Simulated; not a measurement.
System: N$_{2}$H$_{4}$, charge 0, triplet. This triplet is an excited state, 4.4 eV above the singlet at CCSD(T)/cc-pVQZ. N2H4 (parent SMILES NN, triplet).
B3LYP-D3(BJ)/def2-TZVP minimum from the program:
```
N
N 1 1.3206
H 2 1.0509 1 112.22
H 1 1.0509 2 112.22 3 171.41
H 1 1.0509 4 134.77 2 168.77
H 2 1.0509 3 134.77 1 168.77
```
Charge 0, spin multiplicity 3.

Total energies in cc-pVTZ, 14 correlated electrons, 2 frozen orbitals. Radicals and triplets start from unrestricted determinants; spin-orbit coupling is neglected. Correlated methods leave the cores frozen. No relativity. The determinant of H4N2 (parent SMILES NN, triplet) is a minimum of the SCF energy. The spin of H4N2 (parent SMILES NN, triplet) was assumed, and the state is the lowest solution found for it.

```tsv
method	program	energy (Eh)	minus CCSDT(Q) (mEh)
HF	unnamed code	-111.05993	472.99
MP2	unnamed code	-111.49590	37.02
CCSD	unnamed code	-111.51206	20.86
CCSD(T)	unnamed code	-111.53128	1.64
CCSDT(Q)	unnamed code	-111.53292	0.00
```

Rough core times of the program's runs on a shared machine: CCSD(T) under 20 s, CCSDT(Q) 40 min.
